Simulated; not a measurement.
in.yaml

```yaml
crystal:
  periodic: [false, false, false]
  atoms:
    - {symbol: B, position_ang: [0.000000, 0.000000, 1.071900]}
    - {symbol: Si, position_ang: [0.000000, 0.000000, -0.760700]}
    - {symbol: C, position_ang: [0.000000, 0.000000, -2.560900]}
    - {symbol: H, position_ang: [0.000000, 0.000000, 2.249700]}
basis:
  gaussian: {orbitals: cc-pVDZ}
magnetization: {spin_polarized: false}
correlation: {method: full_ci, electrons: outside_noble_gas}
scf: {lower_state_search: light}
output: {forces: true}
```

```sh
$ dft run in.yaml --threads 1 --pin off --events-out ev --progress --plain --max-ram 2393MiB
```

Problem. How does this run end?

Solution. Refused. The input was made wrong on purpose (a method name that the input doesn't accept), so the run isn't a sound calculation of what was asked.
```
Error: YAML parse error: error: line 11 column 23: unknown variant `full_ci`, expected one of mp2, rpa, ccsd, ccsd_t, bccd, bccd_t, ccsdt, ccsdt_q, ccsdt_q_b, ccsdtq, fci, sc_nevpt2, fic_nevpt4_sd, fic_mrcisd_q, fic_mrcisd_q_relaxed
  --> <input>:11:23
   |
 9 |   gaussian: {orbitals: cc-pVDZ}
10 | magnetization: {spin_polarized: false}
11 | correlation: {method: full_ci, electrons: outside_noble_gas}
   |                       ^ unknown variant `full_ci`, expected one of mp2, rpa, ccsd, ccsd_t, bccd, bccd_t, ccsdt, ccsdt_q, ccsdt_q_b, ccsdtq, fci, sc_nevpt2, fic_nevpt4_sd, fic_mrcisd_q, fic_mrcisd_q_relaxed
12 | scf: {lower_state_search: light}
13 | output: {forces: true}
   |
```

Cost: the CCSD(T)/cc-pVDZ run behind this (4 atoms in its input) lasted 0.03 s of wall time on one thread of Arm Neoverse N1. The host was shared, and the program was a development build.
